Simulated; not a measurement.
Two isomers of C3H4OS: A = `C=CC(O)=S`, B = `C=CSC=O`.

Computed with an electronic-structure code on PBE0-D4/def2-TZVP structures; ΔE is electronic, products minus reactants. CCSD(T)/CBS adds triple-zeta CCSD(T) − MP2 to the extrapolated MP2 energy (def2 sets, frozen cores). Functionals use def2-TZVPP. B3LYP here is the variant with VWN-RPA as its local correlation; programs differ in this. Each species was taken in one conformer, which may not be the lowest.

(1) Which is lower in electronic energy at CCSD(T)/CBS, and by how much? (Best estimate.)

(2) Give E(B) − E(A) in kJ/mol with LDA (SPW92), B2PLYP, ωB97M-V, B3LYP-D4, MP2/def2-TZVPP, B3LYP, CCSD(T)/def2-SVP. (Estimate.)

(3) Does the order hold for the free energy at 298.15 K (harmonic terms from PBE0-D4)? (Estimate.)

Largest T1 diagnostic: 0.018.

Results:

(1) Computed: A, by 21.9 kJ/mol.

(2) Computed: LDA (SPW92) 24.8, B2PLYP 16.3, ωB97M-V 20.6, B3LYP-D4 14.5, MP2/def2-TZVPP 21.6, B3LYP 13.4, CCSD(T)/def2-SVP 21.7. None reverses the order clearly.

(3) Computed: Yes: G(B) − G(A) = +13.8 kJ/mol, for one conformer each.

From PBE to PBE0 (25 % exact exchange), in def2-TZVPP and without D4, E(B) − E(A) moves by +7.3 kJ/mol. Leaving LDA and LC-ωPBE aside and taking each functional with its dispersion term where it has one, the values, not all of them listed here, spread over 14.8 kJ/mol, from revPBE-D4 to PBE-QIDH. LDA lies +15.3 kJ/mol from PBE without D4.

Wall-clock times of runs on species here (9 atoms): revPBE-D4/def2-TZVPP single point (2 runs), 2.9 to 3.1 s each; PBE0-D4/def2-TZVPP single point (2 runs), 4 to 4.4 s each; wB97M-V/def2-TZVPP single point (2 runs), 15 to 17 s each; PBE0-D4/def2-TZVP vibrational analysis (2 runs), 3.2 min each. They ran on 2 threads of Arm Neoverse V1 or Arm Neoverse V2. The hosts were shared, and the program was a development build.
